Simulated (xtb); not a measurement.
**GFN2-xTB run of C5H12O (3-methyl-2-butanol)**

We compute a geometry optimisation of C5H12O (3-methyl-2-butanol). 

The results are computed with xtb 6.7.1.

2 further runs of the same task are left out: 2 set aside as unsound or not needed.

## Step 1: The structure to begin with

C5H12O has 18 atoms, charge 0, and is taken as a singlet. SMILES: `CC(C)C(C)O`. All atoms were displaced at random from a relaxed shape. The run starts from this shape.

Some bond lengths: C1–C2 1.478 Å, C2–C3 1.548 Å, C2–C4 1.587 Å, C4–C5 1.526 Å, C4–O6 1.241 Å, C1–H7 1.169 Å, C1–H8 0.963 Å, C1–H9 1.046 Å, C2–H10 1.045 Å, C3–H11 1.142 Å, C3–H12 1.188 Å, C3–H13 1.029 Å, C4–H14 1.198 Å, C5–H15 1.091 Å, C5–H16 1.083 Å, C5–H17 1.011 Å. Some angles: C1–C2–C3 110.8°, C1–C2–C4 115.0°, C3–C2–C4 110.8°, C2–C4–C5 109.5°, C2–C4–O6 112.2°, C5–C4–O6 116.8°, C1–C2–H10 111.5°, C3–C2–H10 107.4°, C4–C2–H10 100.6°, C2–C1–H7 110.8°.

## Step 2: A structure relaxation at GFN2-xTB

File input.inp:

```
$opt
   hessian=swart
$end
```

File struc.tmol:

```
$coord
      1.514842256023     -0.191145797506      2.751592415545  c
      1.233480933327     -0.052118646517     -0.024509747836  c
      2.598052167919     -2.292729117963     -1.319822519961  c
     -1.590280122918      0.184607345115     -1.003765825617  c
     -2.922555938040      2.318089242556      0.407784000433  c
     -1.717231923970      0.226124628073     -3.344966418678  o
      3.634189002052     -0.465193880099      3.311102526524  h
      0.743720613608     -1.722296389984      3.360575556467  h
      1.116487988951      1.586614054236      3.517422824811  h
      2.010082781503      1.613145809026     -0.749522072810  h
      2.349817744188     -2.375518019483     -3.462809739809  h
      1.807012812151     -4.239921814039     -0.532033493127  h
      4.514310047335     -2.286360740923     -0.988307865918  h
     -2.445324502527     -1.674713086166     -0.035564645665  h
     -4.841629509381      2.402106466057     -0.338657818794  h
     -3.094086378372      2.156290891765      2.439995474856  h
     -1.927218290938      3.909219742230      0.048868317583  h
     -3.291676141963      0.475417298433     -3.920104564707  h
$end
```

The run is started by

```console
xtb struc.tmol -o normal --input input.inp --gfn 2 --parallel 1 > xtb.out 2> xtb.err
```

The log of the run:

```text
* xtb version 6.7.1
[...]
          :  # basis functions                  36          :
[...]
          :  # electrons                        38          :
[...]
          :  Hamiltonian                  GFN2-xTB          :
[...]
          :  net charge                          0          :
          :  unpaired electrons                  0          :
[...]
   *** convergence criteria satisfied after 10 iterations ***
[...]
   *** GEOMETRY OPTIMIZATION CONVERGED AFTER 18 ITERATIONS ***
[...]
   *** convergence criteria satisfied after 3 iterations ***
[...]
         ::                     SUMMARY                     ::
         :::::::::::::::::::::::::::::::::::::::::::::::::::::
         :: total energy             -20.890831379182 Eh    ::
         :: gradient norm              0.000895255796 Eh/a0 ::
         :: HOMO-LUMO gap             12.133134000726 eV    ::
         ::.................................................::
         :: SCC energy               -21.154187983021 Eh    ::
         :: -> isotropic ES            0.028564263221 Eh    ::
         :: -> anisotropic ES          0.005210650242 Eh    ::
         :: -> anisotropic XC          0.007645710530 Eh    ::
         :: -> dispersion             -0.010285291192 Eh    ::
         :: repulsion energy           0.263356603839 Eh    ::
         :: add. restraining           0.000000000000 Eh    ::
         :: total charge               0.000000000000 e     ::
         :::::::::::::::::::::::::::::::::::::::::::::::::::::
[...]
        19        2.0000           -0.4020039             -10.9391 (HOMO)
        20                          0.0438806               1.1941 (LUMO)
[...]
     #   Z          covCN         q      C6AA      α(0)
     1   6 c        3.755    -0.111    22.676     6.790
     2   6 c        3.850    -0.016    20.827     6.491
     3   6 c        3.757    -0.107    22.607     6.779
     4   6 c        3.726     0.118    18.754     6.183
     5   6 c        3.751    -0.118    22.829     6.814
     6   8 o        1.656    -0.449    21.825     6.307
     7   1 h        0.925     0.041     2.434     2.440
     8   1 h        0.925     0.034     2.533     2.489
     9   1 h        0.925     0.036     2.507     2.476
    10   1 h        0.924     0.042     2.424     2.435
    11   1 h        0.925     0.055     2.262     2.352
    12   1 h        0.925     0.034     2.536     2.491
    13   1 h        0.925     0.033     2.538     2.491
    14   1 h        0.923     0.008     2.916     2.671
[...]
     #   Z sym  total        # sym  WBO       # sym  WBO       # sym  WBO
 ---------------------------------------------------------------------------
     1   6 c    3.997 --     2 c    1.010     8 h    0.987     7 h    0.986
                             9 h    0.985
     2   6 c    3.994 --     1 c    1.010     3 c    1.009     4 c    0.980
                            10 h    0.967
     3   6 c    3.996 --     2 c    1.009    12 h    0.987    13 h    0.987
                            11 h    0.984
     4   6 c    3.954 --     5 c    1.002     6 o    0.984     2 c    0.980
                            14 h    0.961
     5   6 c    3.996 --     4 c    1.002    17 h    0.986    16 h    0.984
                            15 h    0.984
     6   8 o    1.954 --     4 c    0.984    18 h    0.902
     7   1 h    0.998 --     1 c    0.986
     8   1 h    0.999 --     1 c    0.987
[...]
molecular dipole:
                 x           y           z       tot (Debye)
 q only:       -0.288       0.076       0.331
   full:       -0.542       0.098       0.417       1.756
molecular quadrupole (traceless):
[...]
          | TOTAL ENERGY              -20.890831379182 Eh   |
          | GRADIENT NORM               0.000895255796 Eh/α |
          | HOMO-LUMO GAP              12.133134000726 eV   |
           -------------------------------------------------
[...]
```

Standard error:

```text
normal termination of xtb
```

Run time: 0.63 s. Hardware: 1 thread of Intel Xeon at 2.50GHz (Skylake/Cascade Lake), shared host.

The path in brief:

| step | energy from the first frame kept (eV) |
| --- | --- |
| 0 | 0.0000 |
| 1 | -1.3717 |
| 2 | -1.8125 |
| 3 | -1.8967 |
| 4 | -1.9259 |
| 5 | -1.9431 |
| 6 | -1.9468 |
| 7 | -1.9489 |
| 8 | -1.9501 |
| 9 | -1.9512 |
| 10 | -1.9522 |
| 11 | -1.9530 |
| 12 | -1.9535 |
| 13 | -1.9539 |
| 14 | -1.9542 |
| 15 | -1.9544 |
| 16 | -1.9545 |
| 17 | -1.9546 |

After the run. Some bond lengths: C1–C2 1.526 Å, C2–C3 1.528 Å, C2–C4 1.538 Å, C4–C5 1.529 Å, C4–O6 1.416 Å, C1–H7 1.087 Å, C1–H8 1.088 Å, C1–H9 1.086 Å, C2–H10 1.095 Å, C3–H11 1.086 Å, C3–H12 1.088 Å, C3–H13 1.088 Å, C4–H14 1.104 Å, C5–H15 1.090 Å, C5–H16 1.085 Å, C5–H17 1.088 Å. Some angles: C1–C2–C3 110.1°, C1–C2–C4 112.1°, C3–C2–C4 109.6°, C2–C4–C5 112.8°, C2–C4–O6 106.9°, C5–C4–O6 110.5°, C1–C2–H10 109.2°, C3–C2–H10 108.5°, C4–C2–H10 107.1°, C2–C1–H7 109.6°.

## Step 3: Summary of results

Level: GFN2-xTB.

| quantity | value |
| --- | --- |
| total energy at the end | -20.89083 Eh |
| dipole moment | 1.76 D |
| HOMO energy | -10.94 eV |
| LUMO energy | 1.19 eV |
| HOMO–LUMO gap | 12.13 eV |
| dispersion energy | -27.00 kJ/mol |
| mean polarisability (D4 model) | 67.9 bohr³ |

At the final geometry: Some bond lengths: C1–C2 1.526 Å, C2–C3 1.528 Å, C2–C4 1.538 Å, C4–C5 1.529 Å, C4–O6 1.416 Å, C1–H7 1.087 Å, C1–H8 1.088 Å, C1–H9 1.086 Å, C2–H10 1.095 Å, C3–H11 1.086 Å, C3–H12 1.088 Å, C3–H13 1.088 Å, C4–H14 1.104 Å, C5–H15 1.090 Å, C5–H16 1.085 Å, C5–H17 1.088 Å. Some angles: C1–C2–C3 110.1°, C1–C2–C4 112.1°, C3–C2–C4 109.6°, C2–C4–C5 112.8°, C2–C4–O6 106.9°, C5–C4–O6 110.5°, C1–C2–H10 109.2°, C3–C2–H10 108.5°, C4–C2–H10 107.1°, C2–C1–H7 109.6°. The optimisation took 18 steps and changed the energy by -1.955 eV. Mulliken charges run from -0.45 on O6 to +0.28 on H18.
